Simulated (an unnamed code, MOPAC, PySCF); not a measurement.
Quantity: vertical ionisation energy (energy after one electron is removed minus that of the parent at the parent's geometry), in eV, for 18 gas-phase cases. Each level is set beside frozen-core CCSD(T)/cc-pVTZ (unnamed code) at the same geometry; that level has limits of its own, so these are differences and not errors against nature. The cases were drawn at random from main-group species without core potentials whose T1 diagnostic is under 0.02 (0.04 for open shells) and whose DFT solution showed no instability where it was tested. HF, MP2 and DFT values come from PySCF or the unnamed code, semi-empirical ones (differences of heats of formation) from MOPAC.

| case | reference level | PBE-D3(BJ)/def2-TZVP |
|---|---|---|
| `FC1=CC1` | 9.99 | 9.67 |
| `SC1=CC1` (H–S–C–C torsion 180°) | 8.72 | 8.41 |
| `CC#CF` | 10.43 | 10.03 |
| `CCC#N` | 12.21 | 11.49 |
| `BBBC` | 10.20 | 9.70 |
| `OCS` (H–O–C–S torsion 52°, O–C–S–H torsion 65°) | 9.72 | 9.43 |
| `C=C=CF` | 10.02 | 9.74 |
| `N#CCS` | 10.15 | 9.97 |
| `[F][Al]([SiH3])[SiH3]` | 9.33 | 8.92 |
| `[SiH3]OS` (Si–O–S–H torsion 88°) | 9.51 | 9.35 |
| `O=CS` (O–C–S–H torsion 180°) | 10.47 | 10.26 |
| `S` | 10.31 | 10.35 |
| `[F][Al]([F])[Cl]` | 12.74 | 12.20 |
| `CCCS` (C–C–C–S torsion -177°, C–C–S–H torsion -62°) | 9.15 | 8.94 |
| `C#CCF` | 10.98 | 10.47 |
| `[H]/N=C\C` | 10.12 | 9.91 |
| `[F][Al]([F])[SH]` (F–Al–S–H torsion 180°) | 10.81 | 10.78 |
| `NC1C=C1` | 8.86 | 8.60 |

| level | cases | mean signed difference | mean absolute difference | largest |
|---|---|---|---|---|
| B3LYP-D3(BJ)/def2-TZVP | 10 | -0.102 | 0.128 | -0.412 |
| PBE-D3(BJ)/def2-TZVP | 18 | -0.305 | 0.310 | -0.73 |
| PBE0-D3(BJ)/def2-TZVP | 4 | -0.237 | 0.237 | -0.302 |
| ωB97X-D3(BJ)/def2-TZVP | 6 | -0.022 | 0.113 | +0.185 |
| frozen-core MP2/cc-pVTZ | 18 | +0.172 | 0.172 | +0.50 |
| B3LYP/6-31G* | 18 | -0.228 | 0.244 | -0.54 |
| PBE/6-31G* | 16 | -0.44 | 0.44 | -0.86 |
| SVWN5/6-31G* | 15 | -0.305 | 0.335 | -0.74 |
| minus the HOMO energy of AM1 | 18 | -0.135 | 0.313 | -0.82 |
| minus the HOMO energy of B3LYP-D3(BJ)/def2-TZVP | 10 | -2.69 | 2.69 | -3.13 |
| minus the HOMO energy of B3LYP/6-31G* | 18 | -3.02 | 3.02 | -3.43 |
| minus the HOMO energy of HF/3-21G | 18 | +0.45 | 0.45 | +0.84 |
| minus the HOMO energy of HF/6-31G* | 18 | +0.345 | 0.380 | +1.15 |
| minus the HOMO energy of HF/STO-3G | 18 | -2.07 | 2.07 | -3.71 |
| minus the HOMO energy of PBE-D3(BJ)/def2-TZVP | 18 | -3.84 | 3.84 | -4.26 |
| minus the HOMO energy of PBE0-D3(BJ)/def2-TZVP | 4 | -2.70 | 2.70 | -2.80 |
| minus the HOMO energy of PM3 | 18 | -0.065 | 0.391 | -1.39 |
| minus the HOMO energy of PM6 | 18 | -0.131 | 0.411 | -0.88 |
| minus the HOMO energy of PM7 | 18 | -0.018 | 0.48 | +1.12 |
| minus the HOMO energy of SVWN5/6-31G* | 18 | -4.01 | 4.01 | -4.47 |
| minus the HOMO energy of ωB97X-D3(BJ)/def2-TZVP | 6 | -0.209 | 0.209 | -0.333 |
| HF/6-31G* | 18 | -1.08 | 1.08 | -1.49 |
| HF/cc-pVTZ | 18 | -1.10 | 1.10 | -1.51 |

PBE-D3(BJ)/def2-TZVP lies farthest off for `CCC#N` (-0.73 eV); `[F][Al]([F])[Cl]` (-0.54 eV); `BBBC` (-0.51 eV). It lies closest for `[F][Al]([F])[SH]` (F–Al–S–H torsion 180°) (-0.037 eV); `S` (+0.044 eV); `[SiH3]OS` (Si–O–S–H torsion 88°) (-0.161 eV).
